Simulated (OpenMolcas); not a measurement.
**BHF2 (SMILES FBF) at 3 levels**

Aim: a comparison of 3 runs (r2SCAN50/cc-pVDZ, r2SCAN50/cc-pVTZ, r2SCAN50/cc-pVQZ) of BHF2. 

The results are computed with OpenMolcas 26.06.

## Step 1: Starting point

BHF2 has 4 atoms, charge 0, and is taken as a singlet. SMILES: `FBF`. The coordinates come from a PBE0-D4/def2-TZVP relaxation.

Bond lengths: F1–B2 1.313 Å, B2–F3 1.313 Å, B2–H4 1.191 Å. Angles: F1–B2–F3 118.1°, F1–B2–H4 121.0°, F3–B2–H4 121.0°.

## Step 2: A single-point energy at r2SCAN50/cc-pVDZ (run 1)

File job.input:

```
* BF2H Kohn-Sham DFT

&GATEWAY
  BasLib = $CurrDir
  Coord
  4
  bohr
  F      2.18131087     0.86341587    -0.68389188
  B     -0.00359048    -0.05858151     0.04762110
  F     -2.07000600     0.99909820    -0.82940080
  H     -0.10771439    -1.80393256     1.46567158
  Basis = cc-pVDZ
  Group = NoSym

&SEWARD

&SCF
  KSDFT = HYB_MGGA_XC_R2SCAN50
  PrOrbitals = 0
```

The basis set cc-pVDZ is read from a file made from the Basis Set Exchange's data (not shown).

On the command line:

```console
$ export MOLCAS_MEM=1860
$ pymolcas job.input > job.log
```

The log of the run:

```text
--- Start Module: gateway ---
[...]
--- Stop Module: gateway /rc=_RC_ALL_IS_WELL_ ---
--- Start Module: seward ---
[...]
      Basis functions           47
--- Stop Module: seward /rc=_RC_ALL_IS_WELL_ ---
--- Start Module: scf ---
[...]
       Convergence after  10 Iterations
[...]
::    Total KS-DFT energy                            -225.1011552228
[...]
      Total spin, S                                     0.0000000000
[...]
      Total electronic charge=   24.000000
      Total            charge=   -0.000000
[...]
      Dipole Moment (debye):
      Origin of the operator (angstrom)=    0.0208    0.3483   -0.2830
                   X= -4.4925E-02               Y= -7.4248E-01               Z=  6.0332E-01           Total=  9.5776E-01
      Quadrupole Moment (debye*angstrom):
[...]
--- Stop Module: scf /rc=_RC_ALL_IS_WELL_ ---
[...]
```

Wall time 3.6 s (1 thread of Arm Neoverse V1, shared host); peak memory 0.38 GiB.

## Step 3: A single-point energy at r2SCAN50/cc-pVTZ (run 2)

File job.input:

```
&GATEWAY
BasLib=$CurrDir
Coord
4
bohr
F      2.18131087     0.86341587    -0.68389188
B     -0.00359048    -0.05858151     0.04762110
F     -2.07000600     0.99909820    -0.82940080
H     -0.10771439    -1.80393256     1.46567158
Basis=cc-pVTZ
Group=NoSym
&SEWARD
&SCF
KSDFT=HYB_MGGA_XC_R2SCAN50
PrOrbitals=0
```

The basis set cc-pVTZ is read from a file made from the Basis Set Exchange's data (not shown).

On the command line:

```console
$ export MOLCAS_MEM=1860
$ pymolcas job.input > job.log
```

The log of the run:

```text
--- Start Module: gateway ---
[...]
--- Stop Module: gateway /rc=_RC_ALL_IS_WELL_ ---
--- Start Module: seward ---
[...]
      Basis functions          104
--- Stop Module: seward /rc=_RC_ALL_IS_WELL_ ---
[...]
--- Start Module: scf ---
[...]
       Convergence after  10 Iterations
[...]
::    Total KS-DFT energy                            -225.1860780900
[...]
      Total spin, S                                     0.0000000000
[...]
      Total electronic charge=   24.000000
      Total            charge=   -0.000000
[...]
      Dipole Moment (debye):
      Origin of the operator (angstrom)=    0.0208    0.3483   -0.2830
                   X= -4.6352E-02               Y= -7.6630E-01               Z=  6.2267E-01           Total=  9.8847E-01
      Quadrupole Moment (debye*angstrom):
[...]
--- Stop Module: scf /rc=_RC_ALL_IS_WELL_ ---
[...]
```

Run time: 13 s. Hardware: 1 thread of Arm Neoverse V1, shared host; peak memory 0.59 GiB.

## Step 4: A single-point energy at r2SCAN50/cc-pVQZ (RICD fitting) (run 3)

File job.input:

```
* BF2H Kohn-Sham DFT

&GATEWAY
  BASLIB = $CurrDir
  COORD
  4
  bohr
  F      2.18131087     0.86341587    -0.68389188
  B     -0.00359048    -0.05858151     0.04762110
  F     -2.07000600     0.99909820    -0.82940080
  H     -0.10771439    -1.80393256     1.46567158
  BASIS = cc-pVQZ
  GROUP = NoSym
  RICD

&SEWARD

&SCF
  KSDFT = HYB_MGGA_XC_R2SCAN50
  PRORBITALS = 0
```

The basis set cc-pVQZ is read from a file made from the Basis Set Exchange's data (not shown).

On the command line:

```console
$ export MOLCAS_MEM=1860
$ pymolcas job.input > job.log
```

The log of the run:

```text
--- Start Module: gateway ---
[...]
--- Stop Module: gateway /rc=_RC_ALL_IS_WELL_ ---
[...]
--- Start Module: seward ---
[...]
      Basis functions          195
--- Stop Module: seward /rc=_RC_ALL_IS_WELL_ ---
[...]
--- Start Module: scf ---
[...]
       Convergence after  10 Iterations
[...]
::    Total KS-DFT energy                            -225.2043233145
[...]
      Total spin, S                                     0.0000000000
[...]
      Total electronic charge=   24.000000
      Total            charge=   -0.000000
[...]
      Dipole Moment (debye):
      Origin of the operator (angstrom)=    0.0208    0.3483   -0.2830
                   X= -4.7467E-02               Y= -7.8489E-01               Z=  6.3777E-01           Total=  1.0125E+00
      Quadrupole Moment (debye*angstrom):
[...]
--- Stop Module: scf /rc=_RC_ALL_IS_WELL_ ---
[...]
```

It took 33 s on 1 thread of Arm Neoverse V1, shared host; peak memory 0.28 GiB.

## Step 5: The series

```
run                            level  integral approximation  energy (Eh)  dipole moment (D)  HOMO energy (eV)  LUMO energy (eV)  wall time
  1                 r2SCAN50/cc-pVDZ                    none  -225.101155               0.96            -12.61              1.13      3.6 s
  2                 r2SCAN50/cc-pVTZ                    none  -225.186078               0.99            -12.73              0.90       13 s
  3  r2SCAN50/cc-pVQZ (RICD fitting)                    RICD  -225.204323               1.01            -12.76              0.77       33 s
```

## Step 6: Summary of results

| quantity | value |
| --- | --- |
| run 3: total energy | -225.20432 Eh |
| run 3: dipole moment | 1.01 D |
| run 3: HOMO energy | -12.76 eV |
| run 3: LUMO energy | 0.77 eV |
| run 3: HOMO–LUMO gap | 13.53 eV |

The dipole moment (its size) runs from 0.96 D (r2SCAN50/cc-pVDZ) to 1.01 D (r2SCAN50/cc-pVQZ). The HOMO–LUMO gap runs from 13.53 eV (r2SCAN50/cc-pVQZ) to 13.73 eV (r2SCAN50/cc-pVDZ). All runs together took 50 s, the longest 33 s.
